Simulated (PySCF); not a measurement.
A molecule has these computed properties:

```
Quantity                                                                                              Result
------------------------------------------------------------------------------------------------  ----------
orbital gap (ωB97X/def2-TZVPD, PySCF; gas phase, geometry B3LYP-D3(BJ)/def2-TZVP)                   16.08 eV
highest occupied level (ωB97X/def2-TZVPD, PySCF; gas phase, geometry B3LYP-D3(BJ)/def2-TZVP)       -13.98 eV
orbital gap (PBE/def2-TZVPD, PySCF; gas phase, geometry B3LYP-D3(BJ)/def2-TZVP)                      9.46 eV
mean static polarisability (ωB97X/def2-TZVPD, PySCF; gas phase, geometry B3LYP-D3(BJ)/def2-TZVP)  18.9 bohr³
highest occupied level (PBE/def2-TZVPD, PySCF; gas phase, geometry B3LYP-D3(BJ)/def2-TZVP)          -9.55 eV
dipole moment (PBE/def2-TZVPD, PySCF; gas phase, geometry B3LYP-D3(BJ)/def2-TZVP)                     1.50 D
dipole moment (ωB97X/def2-TZVPD, PySCF; gas phase, geometry B3LYP-D3(BJ)/def2-TZVP)                   1.63 D
mean static polarisability (PBE/def2-TZVPD, PySCF; gas phase, geometry B3LYP-D3(BJ)/def2-TZVP)    20.1 bohr³
```

**Question.** Which substance is it?
A) CHF3 (SMILES FC(F)F)
B) C2H3F2⁺ (SMILES C[C+](F)F)
C) CH3Li⁺ (SMILES [Li][CH3] with charge +1, multiplicity 2)
D) F3N (SMILES FN(F)F)

**Answer.** A, CHF3 (SMILES FC(F)F). The others differ: C2H3F2⁺ (SMILES C[C+](F)F) has highest occupied level -17.00 eV (PBE/def2-TZVPD, PySCF; gas phase, geometry PBE-D3(BJ)/def2-SVP) and orbital gap 6.19 eV (PBE/def2-TZVPD, PySCF; gas phase, geometry PBE-D3(BJ)/def2-SVP); CH3Li⁺ (SMILES [Li][CH3] with charge +1, multiplicity 2) has mean static polarisability 16.3 bohr³ (PBE/def2-TZVPD, PySCF; gas phase, geometry ωB97X-D3(BJ)/def2-TZVPD) and mean static polarisability 15.3 bohr³ (ωB97X/def2-TZVPD, PySCF; gas phase, geometry ωB97X-D3(BJ)/def2-TZVPD); F3N (SMILES FN(F)F) has dipole moment 0.15 D (PBE/def2-TZVPD, PySCF) and orbital gap 7.21 eV (PBE/def2-TZVPD, PySCF).
